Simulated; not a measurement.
CdGa₂Te₄ (I-4, No. 82) was calculated with r²SCAN0 (plane waves, PAW).

Run with plane-wave cutoff 520 eV, 6×6×6 k mesh, Fermi–Dirac smearing 0.01 eV, scalar-relativistic PAW data made under PBE.

Cell (measured lattice):

```
CELL_PARAMETERS angstrom
     -3.04650     3.04650     5.90500
      3.04650    -3.04650     5.90500
      3.04650     3.04650    -5.90500
ATOMIC_POSITIONS crystal
  Cd 0.00000 0.00000 0.00000
  Ga 0.75000 0.25000 0.50000
  Ga 0.50000 0.50000 0.00000
  Te 0.39500 0.40500 0.53000
  Te 0.59500 0.12500 0.99000
  Te 0.87500 0.86500 0.47000
  Te 0.13500 0.60500 0.01000
```

Q: Give the computed band gap and smallest direct gap on the k points sampled.

A: 
band gap: 3.04 eV (on the SCF k mesh)
smallest direct gap on the k points sampled: 3.07 eV

Note: cell and atoms aren't relaxed at this level (largest force component 0.27 eV/Å, pressure 2.3 GPa).

Spin–orbit coupling is not included; with these elements it can move the gap by several tenths of an eV or more.

Static lattice: no zero-point or thermal effects.
